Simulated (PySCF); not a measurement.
PySCF input (BP86/def2-TZVPD):

```python
from pyscf import gto, scf, dft

mol = gto.M(
    atom='''
    C    -0.71022460    0.07832482    0.06152043
    C     0.71022460   -0.07832482   -0.06152043
    H    -1.28075570   -0.41847643   -0.79118062
    H    -1.08454656    1.05197896   -0.39815009
    H    -1.16860170   -0.11789931    1.02449045
    H     1.08454656   -1.05197896    0.39815009
    H     1.28075570    0.41847643    0.79118062
    H     1.16860170    0.11789931   -1.02449045
    ''',
    basis='def2-tzvpd',
    charge=1,
    spin=1,
    verbose=4,
)

mf = dft.UKS(mol, xc='bp86').density_fit(auxbasis='def2-universal-jkfit')
mf.grids.level = 3
mf.conv_tol = 1e-9
mf.max_cycle = 100
mf.max_memory = 1500
mf.kernel()
if not mf.converged:
    mf = mf.newton()
    mf.kernel(mf.make_rdm1())
for _ in range(2):
    mo, _, stable, _ = mf.stability(return_status=True)
    if stable:
        break
    mf.kernel(mf.make_rdm1(mo, mf.mo_occ))
mf.analyze()
```

Part of the output, from the last SCF cycle to orbital 104 (the higher orbitals, Mulliken populations and dipole moment follow it):

```
Extra cycle  E= -79.4400424571057  delta_E= -1.72e-11  |g|= 3.69e-06  |ddm|= 1.62e-05
converged SCF energy = -79.4400424571057  <S^2> = 0.75186092  2S+1 = 2.0018601
uhf_internal: lowest eigs of H = [0.52641773 0.64880466 0.69918777]
<class 'pyscf.df.df_jk.DFUKS'> wavefunction is stable in the internal stability analysis
**** SCF Summaries ****
Total Energy =                         -79.440042457105733
Nuclear Repulsion Energy =              42.693653957394616
One-electron Energy =                 -184.977659467507323
Two-electron Energy =                   62.843963053006966
Two-electron Coulomb Energy =           75.579166168695068
DFT Exchange-Correlation Energy =      -12.735203115688103
HOMO-LUMO gap [eV] =                     1.087913068744595
**** MO energy ****
                             alpha | beta                alpha | beta
MO #1   energy= -10.188553686752   | -10.1852515768412  occ= 1 | 1
MO #2   energy= -10.1882906983361  | -10.1849891493946  occ= 1 | 1
MO #3   energy= -0.996005213076497 | -0.982961575659846 occ= 1 | 1
MO #4   energy= -0.856989465310754 | -0.836529657473314 occ= 1 | 1
MO #5   energy= -0.696116083682689 | -0.690973353314401 occ= 1 | 1
MO #6   energy= -0.661997115394653 | -0.642906558269653 occ= 1 | 1
MO #7   energy= -0.65245652996759  | -0.629580872854762 occ= 1 | 1
MO #8   energy= -0.599164357144598 | -0.59262900225686  occ= 1 | 1
MO #9   energy= -0.558673174713284 | -0.518693106518853 occ= 1 | 0
MO #10  energy= -0.198031932376873 | -0.191697948959654 occ= 0 | 0
MO #11  energy= -0.175945032830843 | -0.160420715015018 occ= 0 | 0
MO #12  energy= -0.17003016115611  | -0.153088479659355 occ= 0 | 0
MO #13  energy= -0.149328740604867 | -0.138014011267652 occ= 0 | 0
MO #14  energy= -0.139574834493837 | -0.134235219935779 occ= 0 | 0
MO #15  energy= -0.108499909273739 | -0.102788453567367 occ= 0 | 0
MO #16  energy= -0.0809375825394826 | -0.0780199245992557 occ= 0 | 0
MO #17  energy= -0.0743464045284647 | -0.0667328494015171 occ= 0 | 0
MO #18  energy= -0.0682106210633742 | -0.0655298547368139 occ= 0 | 0
MO #19  energy= -0.0646942901926275 | -0.0599916561929659 occ= 0 | 0
MO #20  energy= -0.0511125646673012 | -0.0452013610092764 occ= 0 | 0
MO #21  energy= -0.0437737539610765 | -0.0354826649085131 occ= 0 | 0
MO #22  energy= -0.00101009276633235 | 0.00453074504763862 occ= 0 | 0
MO #23  energy= 0.022634124831126  | 0.0287391257904687 occ= 0 | 0
MO #24  energy= 0.0240429050760992 | 0.0306045416300928 occ= 0 | 0
MO #25  energy= 0.0283161967120453 | 0.0358202407821983 occ= 0 | 0
MO #26  energy= 0.0530407427180005 | 0.0631412773829744 occ= 0 | 0
MO #27  energy= 0.0680851545615792 | 0.0717967542913199 occ= 0 | 0
MO #28  energy= 0.0700386971247512 | 0.0744463399005311 occ= 0 | 0
MO #29  energy= 0.086960728931654  | 0.0905408084143489 occ= 0 | 0
MO #30  energy= 0.0895425287665129 | 0.0927427831190922 occ= 0 | 0
MO #31  energy= 0.0935768643720589 | 0.0953880392014632 occ= 0 | 0
MO #32  energy= 0.107535207544964  | 0.109923461444473  occ= 0 | 0
MO #33  energy= 0.12736462424997   | 0.128901943414056  occ= 0 | 0
MO #34  energy= 0.148566530920104  | 0.15464594097976   occ= 0 | 0
MO #35  energy= 0.15450375660355   | 0.156745607673115  occ= 0 | 0
MO #36  energy= 0.168228891879792  | 0.171158209102585  occ= 0 | 0
MO #37  energy= 0.175575098850377  | 0.180503494781758  occ= 0 | 0
MO #38  energy= 0.186064767026214  | 0.191269772324417  occ= 0 | 0
MO #39  energy= 0.192244782066084  | 0.194420417833667  occ= 0 | 0
MO #40  energy= 0.199890206622606  | 0.203659511248527  occ= 0 | 0
MO #41  energy= 0.206501861461056  | 0.208456459459632  occ= 0 | 0
MO #42  energy= 0.216056720521604  | 0.218916638713388  occ= 0 | 0
MO #43  energy= 0.219405349959449  | 0.22454906333882   occ= 0 | 0
MO #44  energy= 0.228513842361388  | 0.231594778828332  occ= 0 | 0
MO #45  energy= 0.23573412974285   | 0.242343476115356  occ= 0 | 0
MO #46  energy= 0.264759513492819  | 0.270589899031952  occ= 0 | 0
MO #47  energy= 0.267928799579729  | 0.272378121377573  occ= 0 | 0
MO #48  energy= 0.358285146245446  | 0.362932523788495  occ= 0 | 0
MO #49  energy= 0.364477287789054  | 0.376057544414485  occ= 0 | 0
MO #50  energy= 0.376371217020188  | 0.382366075674808  occ= 0 | 0
MO #51  energy= 0.401340635209918  | 0.413096386630292  occ= 0 | 0
MO #52  energy= 0.415876532467475  | 0.41868772647905   occ= 0 | 0
MO #53  energy= 0.427986880817892  | 0.435536498867455  occ= 0 | 0
MO #54  energy= 0.432939174785003  | 0.447703829202351  occ= 0 | 0
MO #55  energy= 0.43647693530524   | 0.449590632941     occ= 0 | 0
MO #56  energy= 0.441399885518885  | 0.449606876877436  occ= 0 | 0
MO #57  energy= 0.468304561827932  | 0.471296198560624  occ= 0 | 0
MO #58  energy= 0.476323088711242  | 0.478880415747689  occ= 0 | 0
MO #59  energy= 0.516430677621427  | 0.52185926981385   occ= 0 | 0
MO #60  energy= 0.533282613461213  | 0.541495095874551  occ= 0 | 0
MO #61  energy= 0.621487104653536  | 0.632217996884233  occ= 0 | 0
MO #62  energy= 0.630570484598667  | 0.642233439445523  occ= 0 | 0
MO #63  energy= 0.647875254465603  | 0.653588685073669  occ= 0 | 0
MO #64  energy= 0.682334358652444  | 0.690122327172002  occ= 0 | 0
MO #65  energy= 0.842822373483016  | 0.849747373824648  occ= 0 | 0
MO #66  energy= 0.862299030036152  | 0.8739249752052    occ= 0 | 0
MO #67  energy= 0.866102457740998  | 0.879041908886815  occ= 0 | 0
MO #68  energy= 0.872739511661606  | 0.885914217521434  occ= 0 | 0
MO #69  energy= 0.882709189727589  | 0.886672117448003  occ= 0 | 0
MO #70  energy= 1.04593005761285   | 1.05335628717118   occ= 0 | 0
MO #71  energy= 1.31529665205696   | 1.33097371709769   occ= 0 | 0
MO #72  energy= 1.31986185960146   | 1.34482167542094   occ= 0 | 0
MO #73  energy= 1.38727758237706   | 1.40082316208273   occ= 0 | 0
MO #74  energy= 1.43463251682557   | 1.44777950628436   occ= 0 | 0
MO #75  energy= 1.4561451900691    | 1.4623732320574    occ= 0 | 0
MO #76  energy= 1.46862161022408   | 1.48018113652453   occ= 0 | 0
MO #77  energy= 1.47203331261397   | 1.49484744124644   occ= 0 | 0
MO #78  energy= 1.47256993293069   | 1.50086193094545   occ= 0 | 0
MO #79  energy= 1.51573827224409   | 1.52881225340119   occ= 0 | 0
MO #80  energy= 1.54281447499642   | 1.55265385567447   occ= 0 | 0
MO #81  energy= 1.55402182387461   | 1.58034663572616   occ= 0 | 0
MO #82  energy= 1.59674636694366   | 1.60699889743567   occ= 0 | 0
MO #83  energy= 1.60710724717347   | 1.62539566057851   occ= 0 | 0
MO #84  energy= 1.75286739369972   | 1.77812778052096   occ= 0 | 0
MO #85  energy= 1.87243812944388   | 1.88446831444984   occ= 0 | 0
MO #86  energy= 1.87897440955879   | 1.90035336377665   occ= 0 | 0
MO #87  energy= 1.95890821708739   | 1.97300056738521   occ= 0 | 0
MO #88  energy= 1.98758697286062   | 2.00087972978134   occ= 0 | 0
MO #89  energy= 2.00314228148672   | 2.02697425409123   occ= 0 | 0
MO #90  energy= 2.08502363445804   | 2.10707177180528   occ= 0 | 0
MO #91  energy= 2.09254961919856   | 2.11772954890632   occ= 0 | 0
MO #92  energy= 2.1989363166207    | 2.21354946178016   occ= 0 | 0
MO #93  energy= 2.21373211752093   | 2.22513474071808   occ= 0 | 0
MO #94  energy= 2.2677510346211    | 2.27959144736107   occ= 0 | 0
MO #95  energy= 2.30378601112314   | 2.33248006367781   occ= 0 | 0
MO #96  energy= 2.35995859878195   | 2.36991572357452   occ= 0 | 0
MO #97  energy= 2.36967913594865   | 2.3806744605309    occ= 0 | 0
MO #98  energy= 2.37691014717303   | 2.38529687472206   occ= 0 | 0
MO #99  energy= 2.38291883932447   | 2.40440845299608   occ= 0 | 0
MO #100 energy= 2.54936791394413   | 2.56438786991517   occ= 0 | 0
MO #101 energy= 2.56232209914072   | 2.58099188689432   occ= 0 | 0
MO #102 energy= 2.61131531207353   | 2.63710403670996   occ= 0 | 0
MO #103 energy= 2.74731233271068   | 2.76782745380796   occ= 0 | 0
MO #104 energy= 2.76647657438303   | 2.78788465188772   occ= 0 | 0
```
